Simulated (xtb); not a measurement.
Someone meant to run GFN2-xTB with ALPB(water) (xtb) on C$_{2}$H$_{2}$Cl (SMILES [CH-]=CCl), charge -1, singlet, at the geometry of the source list.

The xtb input:
```
$ xtb mol.xyz --gfn 2 --chrg -1 --uhf 0 --json

# file mol.xyz
4

C    -0.30653300   -0.14551000    0.00000000
C     0.99669000    0.12698100    0.00000000
Cl   -0.93808800   -1.75650600    0.00000000
H    -1.07763100    0.61543700    0.00000000
H     1.32556300    1.15959900    0.00000000
```

Output, abridged:

```
   ID    Z sym.   atoms
    1    6 C      1, 2
    2   17 Cl     3
    3    1 H      4

           -------------------------------------------------
          |                Calculation Setup                |
           -------------------------------------------------

           -------------------------------------------------
          |                 G F N 2 - x T B                 |
           -------------------------------------------------

          ...................................................
          :                      SETUP                      :
          :.................................................:
          :  # basis functions                  19          :
          :  # atomic orbitals                  18          :
          :  # shells                            8          :
          :  # electrons                        17          :
          :  max. iterations                   250          :
          :  Hamiltonian                  GFN2-xTB          :
          :  restarted?                      false          :
          :  GBSA solvation                  false          :
          :  PC potential                    false          :
          :  electronic temp.          300.0000000     K    :
          :  accuracy                    1.0000000          :
          :  -> integral cutoff          0.2500000E+02      :
          :  -> integral neglect         0.1000000E-07      :
          :  -> SCF convergence          0.1000000E-05 Eh   :
          :  -> wf. convergence          0.1000000E-03 e    :
          :  Broyden damping             0.4000000          :
          :  net charge                         -1          :
          :  unpaired electrons                  0          :
          ...................................................

 iter      E             dE          RMSdq      gap      omega  full diag
   1     -9.3944076 -0.939441E+01  0.887E+00    3.03       0.0  T
   2     -9.3964847 -0.207717E-02  0.632E+00    2.55       1.0  T
   3     -9.3906747  0.581004E-02  0.350E+00    3.04       1.0  T
   4     -9.4264042 -0.357295E-01  0.630E-01    2.68       1.0  T
   5     -9.4264332 -0.290064E-04  0.496E-01    2.67       1.0  T
   6     -9.4267565 -0.323339E-03  0.226E-01    2.70       1.0  T
   7     -9.4268307 -0.742300E-04  0.142E-01    2.69       1.0  T
   8     -9.4268362 -0.542442E-05  0.123E-01    2.71       1.0  T
   9     -9.4268715 -0.353023E-04  0.654E-02    2.70       1.0  T
[...]
         :: total energy              -9.354756170393 Eh    ::
[...]
        15                          0.2574800               7.0064
        16                          0.4144570              11.2779
        17                          0.4789316              13.0324
        18                          0.8209999              22.3405
      -------------------------------------------------------------
                  HL-Gap            0.0994205 Eh            2.7054 eV
             Fermi-level           -0.0273330 Eh           -0.7438 eV

     #   Z          covCN         q      C6AA      α(0)
     1   6 C        2.797     0.012    27.736     8.627
     2   6 C        1.017    -0.459    54.167    12.383
     3  17 Cl       0.927    -0.444   113.748    16.316
     4   1 H        0.925    -0.108     5.858     3.785

 Mol. C6AA /au·bohr⁶  :        660.507011
 Mol. C8AA /au·bohr⁸  :      21066.897629
 Mol. α(0) /au        :         41.111800

Wiberg/Mayer (AO) data.
largest (>0.10) Wiberg bond orders for each atom

 ---------------------------------------------------------------------------
     #   Z sym  total        # sym  WBO       # sym  WBO       # sym  WBO
 ---------------------------------------------------------------------------
     1   6 C    3.749 --     2 C    2.071     4 H    0.938     3 Cl   0.740
     2   6 C    2.260 --     1 C    2.071     3 Cl   0.149
     3  17 Cl   0.899 --     1 C    0.740     2 C    0.149
     4   1 H    0.987 --     1 C    0.938
 ---------------------------------------------------------------------------

Topologies differ in total number of bonds
Writing topology from bond orders to xtbtopo.mol

molecular dipole:
                 x           y           z       tot (Debye)
 q only:        0.136       1.236       0.000
   full:       -0.315       1.403       0.000       3.655
molecular quadrupole (traceless):
                xx          xy          yy          xz          yz          zz
 q only:       -0.936      -3.847      -3.333       0.000       0.000       4.270
  q+dip:       -0.873      -6.560      -4.953      -0.000      -0.000       5.826
   full:       -2.180      -6.410      -3.963      -0.000      -0.000       6.143

           -------------------------------------------------
          | TOTAL ENERGY               -9.354756170393 Eh   |
          | GRADIENT NORM               0.099888300412 Eh/α |
          | HOMO-LUMO GAP               2.705370558506 eV   |
           -------------------------------------------------

normal termination of xtb
```

### Question
Diagnose this run.

### Answer
There are two faults. The first line of the XYZ file counts one atom too few, so the last H is dropped (4 atoms and an odd 17 electrons in the output). The command also lacks `--alpb water`, so the run is in the gas phase (the solvation term is -0.096 Eh with the correct input). The run ends without an error, but the two faults together give the wrong result: -9.35476 Eh against -10.01754 Eh for the correct input (415.9 kcal/mol). Signs: gap 2.71 eV in place of 3.47 eV; gradient norm 0.100 Eh/bohr in place of 0.085 Eh/bohr. Mend: give the true count and add `--alpb water`.
```diff
-$ xtb mol.xyz --gfn 2 --chrg -1 --uhf 0 --json
+$ xtb mol.xyz --gfn 2 --chrg -1 --uhf 0 --alpb water --json
 # file mol.xyz
-4
+5
```
